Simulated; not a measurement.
**SiC (P6₃mc, No. 186, 12 atoms in the cell): polycrystal shear modulus by level of theory**

No measured value is used here.

```
level (code)     value (GPa)  cell (Å³/atom)
---------------  -----------  --------------
LDA             193           10.14
PBE             186           10.50
PBEsol          186           10.33
r²SCAN          203           10.33
```

This is the 6H polytype, relaxed with its symmetry kept. Each level is taken at its own relaxed cell. Cutoffs differ between the levels. The program's density-functional and Hartree–Fock values are scalar-relativistic unless marked +SOC, with PAW data made under PBE.

The program is an electronic-structure code.
